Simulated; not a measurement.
Seven cases of atomisation energy with Al to Br (electronic energies, kcal/mol); geometries: B3LYP-D3(BJ)/def2-TZVP. The cases were drawn at random from those of this class that have a high level and all functionals, leaving out states under which another spin lies or may lie. Left out are anions, K, Ca, elements past Kr, ionisation of Li, Na and Mg, pi-pi* triplets of linear molecules and other triplets made from a closed-shell parent. Runs that doubt their state, and full CI more than 15 mEh from coupled cluster, are set aside; a case stays where another high level and all functionals remain. AFQMC serves as high level only in triple zeta or larger, with a steady walk, a bar under 0.8 kcal/mol and agreement with other high levels or trials where they ran; where none ran, an unstable determinant or (outside 3d species) a high T1 diagnostic also bars it, so strongly correlated cases are thinned. No case was kept or dropped by the size of a functional's miss. High levels with a bar over 0.5 kcal/mol are left out too, and the seventh case lies inside the range of the six. Affinities count positive where energy is released, gaps as the second state minus the first. B3LYP is by the program in def2-TZVPD. High levels: P = CCSD(T)/CBS(cc-pV(Q+d)Z,cc-pV(5+d)Z) + [CCSDT(Q) - CCSD(T)]/cc-pV(D+d)Z + core + X2C; Q = CCSD(T)/CBS(cc-pV(Q+d)Z,cc-pV(5+d)Z) + [CCSDT(Q) - CCSD(T)]/cc-pV(T+d)Z + [CCSDTQ - CCSDT(Q)]/cc-pV(D+d)Z + core + X2C; R = CCSD(T)/CBS(cc-pV(T+d)Z,cc-pV(Q+d)Z) + [CCSDT(Q) - CCSD(T)]/cc-pV(D+d)Z + core + X2C; S = CCSD(T)/CBS(cc-pV(T+d)Z,cc-pV(Q+d)Z) + [CCSDT(Q) - CCSD(T)]/cc-pV(T+d)Z + core + X2C; T = CCSD(T)/CBS(cc-pVTZ,cc-pVQZ) + [CCSDT(Q) - CCSD(T)]/cc-pVDZ. UHF or UKS for unpaired electrons; spin-orbit terms are left out. Correlated methods leave the cores frozen (noble-gas shells, and filled d and f shells in the p block). Rows without X2C or -DK are non-relativistic. CBS(X,Y): correlation extrapolated as X^-3, Hartree-Fock from the larger set (Q,5: extrapolated as (X+1)exp(-9√X)). A bracket is a step between two methods taken in the basis named. The functionals are non-relativistic, so their misses hold any scalar relativity. '+ core + X2C': CCSD(T) terms for core correlation (cc-pwCVTZ, 1s frozen past Ne) and scalar relativity (cc-pVTZ-DK). For partners of very few electrons the exact lower level stands in for a higher one. Spin-orbit terms, left out, reach several kcal/mol for Br and I, and more for heavier atoms. The UHF reference of CH3Si (C=[SiH], doublet) is spin-contaminated (<S^2> up to 0.44 over the pure value in the sets run). The spin of CH4Al ([CH3][AlH], doublet) was assumed, and the state is the lowest solution found for it.

| case | B3LYP | level | high level |
|---|---|---|---|
| SiN2H5Cl (SMILES N[SiH](N)Cl) | 731.1 | R | 741.2 |
| CBr3F (tribromo(fluoro)methane, SMILES FC(Br)(Br)Br) | 298.6 | T | 311.3 |
| SiH2F (SMILES F[SiH2], doublet) | 280.6 | Q | 282.5 |
| HOCl (SMILES OCl) | 162.0 | Q | 166.3 |
| CH3Si (SMILES C=[SiH], doublet) | 364.3 | S | 366.6 |
| CH4Al (SMILES [CH3][AlH], doublet) | 428.1 | S | 430.0 |
| AlCl3 (SMILES [Al]([Cl])([Cl])[Cl]) | 294.2 | P | withheld |

### Question
Fit a straight line from B3LYP to the high level over the first six rows by least squares, predict the seventh, and compare with the calculation.

### Answer
Means: B3LYP 377.45, high level 382.98. Sxx = 189823, Sxy = 191349, slope 1.0080, intercept +2.51 kcal/mol; residual standard deviation 5.0 kcal/mol. Seventh row: 1.0080·(294.2) +2.51 = 299.1 kcal/mol. The calculation gave 312.5 kcal/mol: the line differs from it by -13.4, B3LYP itself by -18.3.
